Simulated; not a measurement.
Born–Oppenheimer molecular dynamics of AlH₃OSi (6 atoms, charge 0, multiplicity 1). It starts from a relaxed structure.

The calculation used RKS CAM-B3LYP-D4/cc-pVDZ.

```yaml
ensemble: NVE (velocity Verlet)
time_step: 0.5 fs
steps_asked: 150
starting_velocities_drawn_for: 500 K
seed: 985295
```

First frame:

```xyz
6
Properties=species:S:1:pos:R:3
O -0.859 -0.724 -0.197
Al 0.794 -1.111 0.294
Si -0.229 0.892 -0.139
H 1.496 -2.490 0.586
H -0.258 1.600 -1.456
H -0.903 1.770 0.866
```

(1) What does the run give?

(2) What happens to the structure?

(3) How do temperature and energy run in time?

Answers

(1) The run went to its last step.

- steps done: 150
- time covered: 75 fs
- mean temperature over the second half: 246 K
- spread of the potential energy over the second half: 7.4 meV per atom
- mean potential energy of the second half above the start: 22.0 meV per atom

The conserved energy stayed within 0.21 meV per atom of its start (net change 0.054 meV per atom), so the integration is sound. The temperature averaged 0.49 of the 500 K drawn at the start: a run that starts near a minimum puts about half its kinetic energy into the potential. A run of 0.075 ps of so small a system gives no equilibrium averages.

(2) The same pairs are bonded in the first frame and the last. Pairs count as bonded within 1.25 times the sum of covalent radii (0.12 Å more for H–H). The details hang on the random start.

(3) 
```tsv
time (fs)	T (K)	potential energy less start (eV)	conserved less start (meV/atom)
0.0	500	0.000	0.00
3.5	225	0.144	0.20
7.0	316	0.095	0.03
10.5	115	0.200	0.15
14.0	145	0.185	0.14
17.5	344	0.081	0.03
21.0	173	0.170	0.19
24.5	331	0.087	0.02
28.0	130	0.192	0.16
31.5	206	0.153	0.13
35.0	390	0.057	0.04
38.5	274	0.118	0.17
42.0	386	0.059	0.04
45.5	178	0.168	0.14
49.0	140	0.187	0.15
52.5	300	0.104	0.02
56.0	134	0.190	0.19
59.5	349	0.078	0.02
63.0	150	0.182	0.15
66.5	207	0.153	0.13
70.0	347	0.080	0.03
73.5	220	0.146	0.18
```

The run took 4.4 min on 1 thread of Arm Neoverse V1, with other jobs on the host, peak memory 0.12 GiB.
